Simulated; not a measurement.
# CH₆FSi radical (built from SMILES CF.[SiH3]): search for a transition state

Is there a first-order saddle for this halogen abstraction, which should form F1–Si3 and break F1–C2, and which two structures does it connect?

Method: PBE0-D4, def2-SVP first, then def2-TZVP; program: unnamed code, Gaussian basis.

31 further runs of the same task are left out: 31 set aside as unsound or not needed.

## (1) The starting structure

The guess: 9 atoms, charge 0, spin multiplicity 2.

Atoms are counted from 1 here; the program's logs count them from 0.

Bond lengths: C2–H4 1.081 Å, C2–H5 1.082 Å, C2–H6 1.082 Å, Si3–H7 1.468 Å, Si3–H8 1.458 Å, Si3–H9 1.454 Å. Angles: H4–C2–H5 114.0°, H4–C2–H6 113.9°, H5–C2–H6 114.0°, H7–Si3–H8 107.4°, H7–Si3–H9 107.8°, H8–Si3–H9 117.7°.

As a file:

```xyz
9
CH6FSi
F     0.34000   -0.04400   -0.51630
C    -0.62760    0.68630   -1.47010
Si    0.79130   -0.85370    1.41920
H    -1.59230    0.60840   -0.98780
H    -0.55520    0.13670   -2.39900
H    -0.24620    1.69680   -1.52660
H     1.32500   -1.63040    2.54470
H    -0.63790   -1.12980    1.33790
H     1.20280    0.52970    1.59800
```

Distances that are to change: F1–Si3 2.15 Å, F1–C2 1.54 Å.

## (2) Relaxing the guess with the reacting distances held

Contents of hold/in.yaml:

```yaml
crystal:
  periodic: [false, false, false]
  atoms:
    - {symbol: F, position_ang: [0.340000, -0.044000, -0.516300]}
    - {symbol: C, position_ang: [-0.627600, 0.686300, -1.470100]}
    - {symbol: Si, position_ang: [0.791300, -0.853700, 1.419200]}
    - {symbol: H, position_ang: [-1.592300, 0.608400, -0.987800]}
    - {symbol: H, position_ang: [-0.555200, 0.136700, -2.399000]}
    - {symbol: H, position_ang: [-0.246200, 1.696800, -1.526600]}
    - {symbol: H, position_ang: [1.325000, -1.630400, 2.544700]}
    - {symbol: H, position_ang: [-0.637900, -1.129800, 1.337900]}
    - {symbol: H, position_ang: [1.202800, 0.529700, 1.598000]}
basis:
  gaussian: {orbitals: def2-SVP}
magnetization: {spin_polarized: true, initial_magnetization: 1}
hamiltonian: {xc: pbe0, dispersion: d4}
relax: {f_tol: 0.08, max_steps: 120, escape_saddle: false, constraints: [{distance: [0, 2]}, {distance: [0, 1]}]}
```

The command line of these runs was not kept.

The runs that follow: Saddle search in the small basis; Saddle search in triple zeta; Checking the order of the point; Relaxing after a step of 0.30 Å one way along the mode; Relaxing after a step of 0.30 Å the other way along the mode.

Q: Predict the outcome of this session. Wanted: imaginary mode; barrier from the start side; barrier from the end side; energy of the step; pairs that change; zero-point energy at the saddle.

**Answer**, as computed:

```
                       quantity                        value
                 imaginary mode                    853i cm⁻¹
    barrier from the start side                  90.8 kJ/mol
      barrier from the end side                 234.7 kJ/mol
             energy of the step                -143.9 kJ/mol
              pairs that change  F1–Si3 formed, F1–C2 broken
zero-point energy at the saddle                     1.622 eV
```

One imaginary mode, 853i cm⁻¹, makes this a first-order saddle. Going downhill both ways gives the intended start and end. At PBE0-D4/def2-TZVP the electronic barrier is 90.8 kJ/mol, about 37 kT at 298 K, and the step runs 143.9 kJ/mol downhill. A step off the saddle overshot and began above it in energy, so the link to its end is likely but not proven.

Time and hardware: 135 of the runs behind this (inputs of 4 to 9 atoms) took 0.2 s to 1.9 min of wall time each (median 1.4 s), on 4 threads (processor not recorded). Among them: PBE0-D4/def2-TZVPP (7 runs, 4 to 9 atoms), 0.3 to 2.5 s each; PBE0-D4/def2-TZVP relaxation (4 runs, 4 to 5 atoms), 0.85 to 1.8 s each; PBE0-D4/def2-TZVP vibrational analysis (7 runs, 4 to 9 atoms), 1.9 to 62 s each; PBE0-D4/def2-SVP (9 atoms), 9 s; PBE0-D4/def2-TZVP (2 runs, 9 atoms), 41 to 64 s each. The times give a sense of scale, and aren't a controlled comparison. The program was a development build.
